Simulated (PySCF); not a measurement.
Isomers of C4H7NO. Theory: PBE0-D3(BJ)/def2-SVP geometry optimisation, gas phase in PySCF 2.14.0. Energies are electronic, without zero-point or thermal terms, for one conformer each. No frequencies were run at this level. Point groups hold within 0.08 Å.

Question: Rank from lowest to highest electronic energy at this level (kJ/mol).
A. `[CH2:1]=[N:2][C:3](=[CH2:4])[O:5][CH3:6]` with C1–N2–C3–C4 46°, N2–C3–O5–C6 7°
B. `[NH2:1][C:2](=[O:3])[CH:4]1[CH2:5][CH2:6]1` with N1–C2–C4–C5 147° (cyclopropanecarboxamide)
C. `[CH2:1]=[CH:2][C:3](=[O:4])[NH:5][CH3:6]` with C1–C2–C3–O4 0°, C2–C3–N5–C6 180°
D. `[O:1]=[C:2]1[CH2:3][CH2:4][CH2:5][NH:6]1` with O1–C2–C3–C4 -167°, C2–C3–C4–C5 -27°, C3–C4–C5–N6 29°, C4–C5–N6–C2 -21°

Answer: D (0.0), B (71.8), C (98.9), A (257.5).

As drawn, the lowest has a C=O bond, an N–H bond and a C(=O)–N unit, which the highest lacks; the highest has a C=N bond and a C=C bond outside aromatic rings, which the lowest lacks.

```json
{"SMILES": "O=C1CCCN1", "E (Eh)": "-286.11021", "E rel (kJ/mol)": "0.0", "dipole (D)": "3.89", "point group": "C1", "A, B, C (MHz)": "7235, 3476, 2491"}
{"SMILES": "NC(=O)C1CC1", "E (Eh)": "-286.08288", "E rel (kJ/mol)": "71.8", "dipole (D)": "3.64", "point group": "Cs", "A, B, C (MHz)": "7504, 2743, 2380"}
{"SMILES": "C=CC(=O)NC", "E (Eh)": "-286.07254", "E rel (kJ/mol)": "98.9", "dipole (D)": "3.56", "point group": "near Cs", "A, B, C (MHz)": "10138, 2241, 1857"}
{"SMILES": "C=NC(=C)OC", "E (Eh)": "-286.01213", "E rel (kJ/mol)": "257.5", "dipole (D)": "1.89", "point group": "C1", "A, B, C (MHz)": "5563, 3289, 2156"}
```

Question: How do the relative energies change in single points at PBE0/pcSseg-1 (no added dispersion term) on the same geometries?

Answer: 
| SMILES | PBE0-D3(BJ)/def2-SVP (kJ/mol) | PBE0/pcSseg-1 (kJ/mol) | shift |
| --- | --- | --- | --- |
| O=C1CCCN1 | 0.0 | 0.0 | 0.0 |
| NC(=O)C1CC1 | 71.8 | 69.1 | -2.7 |
| C=CC(=O)NC | 98.9 | 87.9 | -11.0 |
| C=NC(=C)OC | 257.5 | 248.5 | -9.0 |

Each column counts from its own lowest isomer. The order is unchanged; the largest shift is 11.0 kJ/mol.

Wall-clock times with 13 atoms in the input: PBE0/pcSseg-1 NMR shielding (4 runs), 7 to 12 s each; PBE0-D3(BJ)/def2-SVP geometry optimisation (4 runs), 29 to 81 s each. They ran on one thread of various AMD EPYC and Arm Neoverse processors (where recorded). This isn't a like-for-like benchmark. Some hosts were shared, so the times are rough.
